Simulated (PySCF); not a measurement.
PySCF was given this input:
```python
from pyscf import gto, scf, dft

mol = gto.M(
    atom='''
C    -0.20279747    0.76033189   -0.01087792
O    -0.06501536   -0.72802358    0.00864442
H     0.87204730   -0.97615677    0.01814578
H     0.42634008    1.13030271    0.88017106
H     0.43852035    1.10805134   -0.90220468
''',
    basis='3-21g',
    charge=-2,
    spin=1,
    verbose=4,
)

mf = dft.ROKS(mol)
mf.xc = 'b3lyp'
mf.kernel()
mf.analyze()
```

Q: Estimate the nuclear repulsion energy that B3LYP/3-21G (PySCF) returns for this input.

A: 33.1917 Eh

Q: Predict the total energy from B3LYP/3-21G.

A: -113.902815 Ha

Q: Estimate the number of basis functions that B3LYP/3-21G returns for this input.

A: 24

This gas-phase dianion isn't bound at this level: its highest occupied orbital lies at +0.594 Ha, and only the small basis keeps the extra electrons on the molecule. The total energy therefore depends on the basis and isn't a property of a stable ion.

These values belong to the state on which the SCF converged, which isn't shown to be the lowest.
